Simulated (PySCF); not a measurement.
Open-shell species derived from `C1CC2(CC2)O1`. All by UKS B3LYP (pcH-1 on C H O) in PySCF, non-relativistic with spin–orbit coupling as a perturbation, on GFN2-xTB geometries; isolated species, one conformer each; SCF stability not tested. Couplings are magnitudes for isotopes of over 50 % abundance, averaged over nuclei equivalent by connectivity (but not across a short bond from an atom whose three angles sum to over 350°); populations are Mulliken's. The geometries weren't refined by DFT: couplings that depend on bond lengths, twists or pyramidal angles can differ widely from those at the functional's own minimum.

```csv
species,change,⟨S²⟩,g1,g2,g3,largest spin population on,largest couplings
[CH]1C[C@]12CCO2,H removed from sp3 C,0.754,2.0021,2.0028,2.0033,carbon bonded to 2 C and H (0.94),"1 × 1H 119 MHz, 1 × 1H 61 MHz, 1 × 1H 23 MHz, 1 × 1H 7 MHz, and 1 smaller"
[CH]1CC2(CC2)O1,H removed from sp3 C,0.753,2.0021,2.0036,2.0047,"carbon bonded to C, O and H (0.86)","2 × 1H 76 MHz, 1 × 1H 7 MHz"
```

Problem. Predict the same entries for `[CH]1COC12CC2` [radical] (H removed from sp3 C).

Solution. ⟨S²⟩: 0.755; g1: 2.0022; g2: 2.0028; g3: 2.0031; largest spin population on: carbon bonded to 2 C and H (0.94); largest couplings: 2 × 1H 105 MHz, 1 × 1H 59 MHz, 2 × 1H 6 MHz, 2 × 1H 5 MHz. The largest Mulliken spin populations are on C1 (+0.94), C6 (+0.09), C4 (-0.09) and C5 (+0.09). No atom but C1 exceeds +0.15. The angles at C1 add up to 358.8°, so it is planar; its axial dipolar tensor and the negative coupling of its proton fit spin in a p orbital normal to that plane. (Numbering: [CH:1]1[CH2:2][O:3][C:4]12[CH2:5][CH2:6]2 (hydrogens: H7 on C1; H8, H9 on C2; H10, H11 on C5; H12, H13 on C6).)

Problem. How many first-order lines does each doublet give under fast tumbling, over what width, and where is its centre at 9.5 GHz?

Solution. 
```csv
species,lines,width (mT),centre (mT)
[CH]1COC12CC2,54,10.3,338.92
[CH]1C[C@]12CCO2,32,7.7,338.91
[CH]1CC2(CC2)O1,6,5.7,338.79
```

Splittings under 0.05 mT aren't counted.

Time and hardware: 3 timed runs behind this (inputs of 13 atoms) needed 35 to 43 s of wall time each, on one thread of Arm Neoverse V1 or Arm Neoverse V2. The hosts were shared, so the times are rough.
